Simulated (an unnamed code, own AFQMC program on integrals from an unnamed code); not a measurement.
Integrals from the unnamed code, then the random walk in our own AFQMC program.

```yaml
crystal:
  periodic: [false, false, false]
  atoms:
    - {symbol: C, position_ang: [0.080367, 1.605218, -0.682482]}
    - {symbol: O, position_ang: [0.027994, 0.341962, -0.153157]}
    - {symbol: Mg, position_ang: [-0.042053, -1.288267, 0.529827]}
    - {symbol: O, position_ang: [-0.111101, -2.909184, 1.208967]}
    - {symbol: H, position_ang: [1.121693, 1.967244, -0.804060]}
    - {symbol: H, position_ang: [-0.440316, 2.349498, -0.045938]}
    - {symbol: H, position_ang: [-0.392231, 1.661020, -1.684375]}
    - {symbol: H, position_ang: [-0.152252, -3.784592, 1.575418]}
basis:
  gaussian: {orbitals: def2-TZVP}
total_charge: 1
magnetization: {spin_polarized: true, initial_magnetization: 1}
correlation: {method: ccsd_t, electrons: outside_noble_gas, hamiltonian_folder: ham}
```

```sh
$ dft run in.yaml --threads 1 --pin off --events-out ev --progress --plain --max-ram 16896MiB --backend cuda --devices 0, --max-vram 18GiB
```

Options of the walk:

```
--method phaseless --trial cisd --walkers 400 --populations 10 --least-time 60 --time-step 0.005 --steps-per-block 50 --equilibration-blocks 28 --max-blocks 4000 --target-error 0.00028 --factor-cut 1e-05 --start spin_pure --seed 7064 --release-times 0.24,0.51,0.99,1.5 --release-step 0.03 --release-every 4 --taylor-order 6
```

Times are imaginary, in 1/Eh. The walk had a cap of 327 s. With eight or more populations the least sampling time is a fifth of least-time, and the error comes from their spread.

Log:

```
orbitals 141  electrons 11 10  factors 1054 of 1085
reference energy -389.37770437 Eh
CCSD correlation -0.65610615 Eh in 17 cycles, weight of the determinant in the CISD state 0.8193
energy of the start -390.033082 Eh
 block  time / (1/Eh)  mean weight  energy / Eh
     1     0.250  0.9993  -390.020702
     2     0.500  0.9985  -390.035636
     3     0.750  1.0007  -390.042383
     4     1.000  0.9995  -390.044373
     5     1.250  0.9988  -390.050882
     7     1.750  0.9994  -390.052290
     9     2.250  0.9984  -390.054946
    15     3.750  1.0008  -390.059111
    29     7.250  1.0001  -390.058140
    43    10.750  1.0010  -390.056262
    57    14.250  0.9981  -390.055262
    71    17.750  0.9991  -390.054163
    85    21.250  1.0010  -390.048061
    99    24.750  0.9979  -390.057679
   113    28.250  0.9989  -390.073682
   127    31.750  0.9995  -390.055236
   141    35.250  1.0014  -390.057331
   155    38.750  0.9996  -390.049826
   169    42.250  1.0029  -390.044892
   183    45.750  0.9993  -390.070885
   197    49.250  1.0005  -390.056849
   211    52.750  1.0017  -390.046064
   225    56.250  0.9999  -390.062320
   239    59.750  1.0012  -390.060020
   253    63.250  1.0003  -390.050719
   267    66.750  1.0015  -390.047217
   281    70.250  0.9960  -390.053445
error from the spread of 10 populations
released: time / (1/Eh)  energy / Eh  error  mean overlap
  0.24  -390.058843  0.000563  0.9873
  0.51  -390.058755  0.001047  0.9843
  0.99  -390.059682  0.001392  0.9771
  1.50  -390.063175  0.002871  0.9581
energy -390.056101 +/- 0.000547 Eh
(rows thinned)
```

The run passed its tests (sampling time, drift between the halves within three errors, error under three times the target), which doesn't prove that it has relaxed, ending at its cap on processor time.

Against this walk (error 14.9 meV) on the same determinant: CCSD(T) 36.3 meV higher. The error is statistical and leaves out the bias of the constraint. None of these is a sure reference here. The released energies get too noisy after the second time (errors over twice the walk's own, or jumping) (meV from the phaseless value at times in 1/Eh: -75 ± 15 at 0.24, -72 ± 28 at 0.51, -97 ± 38 at 0.99, -193 ± 78 at 1.50), so they give no level.

Cautions: constraint bias not in the error; error above the target (14.9 against 7.6 meV).

The walk took 7.4 min on 1 × NVIDIA H100 80GB HBM3 with 2 threads of AMD EPYC 7R13 Processor (Zen 3), on a shared host (the card was shared). The log's last line is the phaseless energy.
